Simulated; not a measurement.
Born–Oppenheimer molecular dynamics of BFH3N (6 atoms, charge 0, multiplicity 1). It starts from a relaxed structure.

The calculation used RKS PBE/cc-pVDZ.

| Item | Value |
| --- | --- |
| ensemble | NVT, Nosé–Hoover chain |
| time step | 0.5 fs |
| steps asked | 250 |
| set temperature | 1000 K |
| thermostat | time constant 100 fs, chain length 3 (defaults) |
| seed | 421610 |

Frames 10 fs apart, positions in Å.

Velocities at 5 fs (Å/ps):

```
B 4.47 2.14 3.94
F -2.49 -1.48 1.33
N -2.84 -0.53 -5.81
H -4.85 23.11 24.44
H 23.98 0.53 -14.75
H 19.29 -11.44 3.74
```

```xyz
6
Properties=species:S:1:pos:R:3 time_fs=5 energy_less_start_eV=0.327 T=371
B 0.116 0.020 -0.019
F -0.047 -0.652 1.148
N 1.241 0.012 -0.766
H 2.095 -0.323 -0.288
H 1.615 0.429 -1.640
H -0.884 0.591 -0.515
6
Properties=species:S:1:pos:R:3 time_fs=15 energy_less_start_eV=0.266 T=493
B 0.079 0.048 -0.014
F -0.055 -0.662 1.161
N 1.300 -0.011 -0.795
H 2.101 -0.246 -0.200
H 1.423 0.542 -1.692
H -0.967 0.613 -0.454
6
Properties=species:S:1:pos:R:3 time_fs=25 energy_less_start_eV=0.292 T=453
B 0.047 0.030 -0.059
F -0.039 -0.646 1.146
N 1.294 -0.029 -0.728
H 2.277 -0.277 -0.568
H 1.305 0.660 -1.541
H -0.914 0.655 -0.393
6
Properties=species:S:1:pos:R:3 time_fs=35 energy_less_start_eV=0.322 T=412
B 0.083 -0.033 -0.024
F -0.031 -0.628 1.121
N 1.259 0.020 -0.717
H 2.062 -0.600 -0.487
H 1.306 0.670 -1.543
H -0.738 0.621 -0.538
6
Properties=species:S:1:pos:R:3 time_fs=45 energy_less_start_eV=0.185 T=700
B 0.058 0.027 -0.071
F -0.039 -0.663 1.169
N 1.299 0.051 -0.740
H 1.976 -0.698 -0.470
H 1.508 0.428 -1.697
H -0.989 0.567 -0.482
6
Properties=species:S:1:pos:R:3 time_fs=55 energy_less_start_eV=0.286 T=526
B 0.030 0.057 -0.059
F -0.035 -0.671 1.156
N 1.319 0.042 -0.742
H 2.091 -0.557 -0.351
H 1.437 0.226 -1.760
H -1.086 0.584 -0.374
6
Properties=species:S:1:pos:R:3 time_fs=65 energy_less_start_eV=0.342 T=458
B 0.086 0.006 -0.011
F -0.021 -0.644 1.097
N 1.244 0.021 -0.702
H 2.119 -0.365 -0.254
H 1.270 0.267 -1.689
H -0.780 0.670 -0.518
6
Properties=species:S:1:pos:R:3 time_fs=75 energy_less_start_eV=0.153 T=868
B 0.032 0.047 -0.057
F -0.023 -0.657 1.136
N 1.283 -0.006 -0.712
H 2.228 -0.379 -0.442
H 1.342 0.517 -1.584
H -0.881 0.611 -0.528
6
Properties=species:S:1:pos:R:3 time_fs=85 energy_less_start_eV=0.279 T=674
B 0.026 0.023 -0.050
F -0.047 -0.653 1.169
N 1.324 0.011 -0.785
H 2.116 -0.522 -0.353
H 1.555 0.730 -1.461
H -1.037 0.502 -0.416
6
Properties=species:S:1:pos:R:3 time_fs=95 energy_less_start_eV=0.541 T=222
B 0.133 -0.048 -0.037
F -0.058 -0.634 1.154
N 1.242 0.034 -0.782
H 2.026 -0.491 -0.312
H 1.692 0.707 -1.363
H -0.890 0.565 -0.469
6
Properties=species:S:1:pos:R:3 time_fs=105 energy_less_start_eV=0.246 T=868
B 0.038 0.012 -0.044
F -0.040 -0.649 1.149
N 1.309 -0.004 -0.748
H 2.196 -0.435 -0.423
H 1.248 0.701 -1.467
H -0.865 0.690 -0.553
6
Properties=species:S:1:pos:R:3 time_fs=115 energy_less_start_eV=0.412 T=614
B 0.050 0.067 -0.049
F -0.036 -0.661 1.129
N 1.288 -0.017 -0.700
H 2.277 -0.218 -0.597
H 1.309 0.364 -1.654
H -0.909 0.614 -0.426
```

Of the whole run (125 fs, mean temperature of the second half 629 K): The conserved energy stayed within 0.45 meV per atom of its start (net change 0.26 meV per atom), so the integration is sound. The mean temperature of the second half is 37 % below the set value. A run of 0.12 ps of so small a system gives no equilibrium averages.

Time of the run: 6.4 min on 1 thread of Arm Neoverse N1, with other jobs on the host, peak memory 0.091 GiB.
